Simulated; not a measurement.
Input (B3LYP-D3(BJ)/def2-TZVP):

Input:
```yaml
crystal:
  periodic: [false, false, false]
  atoms:
    - {symbol: O, position_ang: [0.30476628, 0.47586422, 0.00818569]}
    - {symbol: H, position_ang: [-0.62803670, 0.72390177, 0.02516264]}
    - {symbol: Cl, position_ang: [0.35220873, -1.21874942, 0.00851473]}
basis:
  gaussian:
    orbitals: def2-TZVP
hamiltonian:
  xc: b3lyp
  dispersion: d3bj
relax: {f_tol: 0.002, max_steps: 150}
```

Output:

```
Functional definition: B3LYP
integrals: 0.01 GiB planned
458 factors; their error is unknown
mean field: 0.15 GiB planned
mean field evaluation 1: about -14582.8278 eV, gradient 4.4e1 eV
mean field evaluation 2: about -14573.6569 eV, gradient 8.2e1 eV
mean field evaluation 4: about -14585.8642 eV, gradient 2.1e0 eV
mean field evaluation 8: about -14585.9049 eV, gradient 2.1e-2 eV
mean field -14585.90488484 eV, -536.0221178365 hartree, gradient 7.1e-5 eV, S^2 0.000000; 0 other end points of the search recorded, 0 dependent functions left out
the calculation of the forces begins
reference -14585.90505544 eV, -536.0221241060 hartree; 13, 13 occupied and 61, 61 virtual orbitals, 458 factors
relax step   1: F+E_penalty+E_count = -14585.94879440 eV  Δ(F+E_penalty+E_count) = +0.000e0 eV  max|allowed force component| = 3.720e-1 eV/Å  Δτ_max = 0.0000 Å  (27 SCF iters, accepted)
these checks for a lower state are left out or cut short: starts, cluster_reference, orbital_swaps, neighbouring_geometries, increment
integrals: 0.01 GiB planned
458 factors; their error is unknown
mean field: 0.15 GiB planned
mean field evaluation 16: about -14585.8764 eV, gradient 7.8e-1 eV
mean field -14585.91056321 eV, -536.0223265127 hartree, gradient 1.1e-5 eV, S^2 0.000000; 0 other end points of the search recorded, 0 dependent functions left out
the calculation of the forces begins
reference -14585.91073362 eV, -536.0223327752 hartree; 13, 13 occupied and 61, 61 virtual orbitals, 458 factors
relax step   2: F+E_penalty+E_count = -14585.95450861 eV  Δ(F+E_penalty+E_count) = -5.714e-3 eV  max|allowed force component| = 1.882e-1 eV/Å  Δτ_max = 0.0119 Å  (31 SCF iters, accepted)
these checks for a lower state are left out or cut short: starts, cluster_reference, orbital_swaps, neighbouring_geometries, increment
integrals: 0.01 GiB planned
458 factors; their error is unknown
mean field: 0.15 GiB planned
mean field -14585.91238933 eV, -536.0223936214 hartree, gradient 1.2e-5 eV, S^2 0.000000; 0 other end points of the search recorded, 0 dependent functions left out
the calculation of the forces begins
reference -14585.91255953 eV, -536.0223998762 hartree; 13, 13 occupied and 61, 61 virtual orbitals, 458 factors
relax step   3: F+E_penalty+E_count = -14585.95636292 eV  Δ(F+E_penalty+E_count) = -1.854e-3 eV  max|allowed force component| = 7.121e-2 eV/Å  Δτ_max = 0.0114 Å  (31 SCF iters, accepted)
these checks for a lower state are left out or cut short: starts, cluster_reference, orbital_swaps, neighbouring_geometries, increment
integrals: 0.01 GiB planned
458 factors; their error is unknown
mean field: 0.15 GiB planned
mean field evaluation 32: about -14585.8805 eV, gradient 2.8e-1 eV
mean field -14585.91250176 eV, -536.0223977530 hartree, gradient 1.2e-5 eV, S^2 0.000000; 0 other end points of the search recorded, 0 dependent functions left out
the calculation of the forces begins
reference -14585.91267201 eV, -536.0224040098 hartree; 13, 13 occupied and 61, 61 virtual orbitals, 458 factors
relax step   4: F+E_penalty+E_count = -14585.95647022 eV  Δ(F+E_penalty+E_count) = -1.073e-4 eV  max|allowed force component| = 5.434e-3 eV/Å  Δτ_max = 0.0017 Å  (32 SCF iters, accepted)
these checks for a lower state are left out or cut short: starts, cluster_reference, orbital_swaps, neighbouring_geometries, increment
integrals: 0.01 GiB planned
458 factors; their error is unknown
mean field: 0.15 GiB planned
mean field -14585.91250197 eV, -536.0223977608 hartree, gradient 1.2e-5 eV, S^2 0.000000; 0 other end points of the search recorded, 0 dependent functions left out
the calculation of the forces begins
reference -14585.91267224 eV, -536.0224040181 hartree; 13, 13 occupied and 61, 61 virtual orbitals, 458 factors
relax step   5: F+E_penalty+E_count = -14585.95647020 eV  Δ(F+E_penalty+E_count) = +1.597e-8 eV  max|allowed force component| = 6.285e-3 eV/Å  Δτ_max = 0.0001 Å  (31 SCF iters, rejected (line search))
these checks for a lower state are left out or cut short: starts, cluster_reference, orbital_swaps, neighbouring_geometries, increment
integrals: 0.01 GiB planned
458 factors; their error is unknown
mean field: 0.15 GiB planned
mean field -14585.91250226 eV, -536.0223977715 hartree, gradient 1.2e-5 eV, S^2 0.000000; 0 other end points of the search recorded, 0 dependent functions left out
the calculation of the forces begins
reference -14585.91267252 eV, -536.0224040285 hartree; 13, 13 occupied and 61, 61 virtual orbitals, 458 factors
relax step   6: F+E_penalty+E_count = -14585.95647057 eV  Δ(F+E_penalty+E_count) = -3.538e-7 eV  max|allowed force component| = 7.460e-4 eV/Å  Δτ_max = 0.0001 Å  (31 SCF iters, accepted)
integrals: 0.01 GiB planned
458 factors; their error is unknown
mean field: 0.15 GiB planned
mean field evaluation 64: about -14573.5743 eV, gradient 8.2e1 eV
mean field -14585.91250226 eV, -536.0223977715 hartree, gradient 1.2e-5 eV, S^2 0.000000; 1 other end points of the search recorded, 0 dependent functions left out
the calculation of the forces begins
reference -14585.91267252 eV, -536.0224040285 hartree; 13, 13 occupied and 61, 61 virtual orbitals, 458 factors
Total energy: -14585.95664083 eV, -536.0240198340 hartree
Atom 0 at     0.317451     0.490723     0.007942 Å, force     0.000466    -0.000298    -0.000008 eV/Å
Atom 1 at    -0.627860     0.700964     0.025176 Å, force    -0.000746     0.000662     0.000013 eV/Å
Atom 2 at     0.339347    -1.210671     0.008746 Å, force     0.000280    -0.000363    -0.000005 eV/Å
Dipole moment:    -0.340721     0.051895     0.006229 e Å
```
